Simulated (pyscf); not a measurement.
H₂N–TiH(NH₂)–Cl + NH₃ -> H₂N–Ti(NH₂)(NH₂)–Cl + H₂, a four-centre exchange (singlet surface; H–Ti, H–N broken, N–Ti, H–H formed). Single points on ωB97X-D3(BJ)/def2-SVP structures (PySCF, gas phase). Energies in kJ/mol from the separated reactants.

Small-basis levels: PySCF, no dispersion term, spherical d functions. 

Problem. Quick HF/STO-3G single points give ΔE‡ = 64.4 kJ/mol and ΔE = -140.2 kJ/mol. What does ωB97M-D3(BJ)/def2-TZVP give, and how far is the quick result from it?

Solution. ωB97M-D3(BJ)/def2-TZVP gives ΔE‡ = 40.4 kJ/mol and ΔE = -77.0 kJ/mol. HF/STO-3G lies 23.9 kJ/mol over it in the barrier and 63.2 kJ/mol under it in the reaction energy, so on this step it does not hold to within 12.6 kJ/mol. ωB97M-D3(BJ)/def2-TZVP has limits of its own. On the reactant side the descent ends in an adduct with a N–Ti contact (not fully relaxed), 69.8 kJ/mol under the separated species and 100.0 kJ/mol under the saddle at ωB97X-D3(BJ)/def2-TZVP. What is counted as formed (N–Ti) is already present as a longer contact in the reactant adduct; forming that adduct is a step of its own. At the saddle there is also a short H–Ti contact that neither side keeps. At ωB97X-D3(BJ) the barrier from the zero used here is 30.2 kJ/mol. One saddle was located; it need not be the lowest between these sides.
